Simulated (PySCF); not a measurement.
C4H6F2.
Numbering: `[CH3:1]/[CH:2]=[CH:3]\[CH:4]([F:5])[F:6]` (hydrogens: H7, H8, H9 on C1; H10 on C2; H11 on C3; H12 on C4)

Method: PBE0-D3(BJ)/def2-SVP geometry optimisation, gas phase in PySCF; density fitting, grid level 1; the optimiser is geomeTRIC in internal coordinates, started from a GFN2-xTB structure with every atom displaced at random (about 0.01 Å).

At the end of the run (lengths in Å): C1–H7 1.098, C3–C4 1.496, C4–F6 1.351, C4–F5 1.359, C2=C3 1.336, C1–H9 1.102, C3–H11 1.094, C3–C4–F6 109.7°, C3–C4–F5 111.2°, C2–C3–C4 124.2°, C1–C2–C3 126.6°, C1–C2–C3–C4 -1°, C2–C3–C4–F5 70°, H10–C2–C3–C4 180°, H11–C3–C4–F5 -110°.

**Question.** These geometries were met on the way; a selection of coordinates is given. Order them by energy above the end point, lowest first.
A. C1–H7 1.095, C3–C4 1.497, C4–F6 1.352, C4–F5 1.359, C2=C3 1.334, C1–H9 1.103, C3–H11 1.093, C3–C4–F6 109.9°, C3–C4–F5 112.0°, C2–C3–C4 122.6°, C1–C2–C3 125.5°, C1–C2–C3–C4 -3°, C2–C3–C4–F5 69°, H10–C2–C3–C4 178°, H11–C3–C4–F5 -110°
B. C1–H7 1.107, C3–C4 1.493, C4–F6 1.362, C4–F5 1.357, C2=C3 1.338, C1–H9 1.099, C3–H11 1.096, C3–C4–F6 109.1°, C3–C4–F5 109.5°, C2–C3–C4 123.4°, C1–C2–C3 126.4°, C1–C2–C3–C4 6°, C2–C3–C4–F5 66°, H10–C2–C3–C4 -172°, H11–C3–C4–F5 -106°
C. C1–H7 1.060, C3–C4 1.529, C4–F6 1.321, C4–F5 1.386, C2=C3 1.313, C1–H9 1.119, C3–H11 1.077, C3–C4–F6 111.5°, C3–C4–F5 109.6°, C2–C3–C4 125.7°, C1–C2–C3 125.4°, C1–C2–C3–C4 -1°, C2–C3–C4–F5 66°, H10–C2–C3–C4 179°, H11–C3–C4–F5 -115°

**Answer.** A (0.010 eV), B (0.026 eV), C (0.123 eV).

| step | E above end (eV) | rms distance from the end, all atoms (Å) | largest force (eV/Å) | rms shift of all bonds from the end (Å) |
| --- | --- | --- | --- | --- |
| 3 | 0.010 | 0.041 | 0.245 | 0.001 |
| 1 | 0.026 | 0.074 | 0.619 | 0.005 |
| 0 | 0.123 | 0.045 | 2.225 | 0.023 |

Rows stand in the order of the answer.

The PBE0-D3(BJ)/def2-SVP geometry optimisation behind this (12 atoms in its input) needed 31 s of wall time on one thread of Arm Neoverse V2, with a peak memory of 0.47 GiB. The host was shared, so the time is rough.
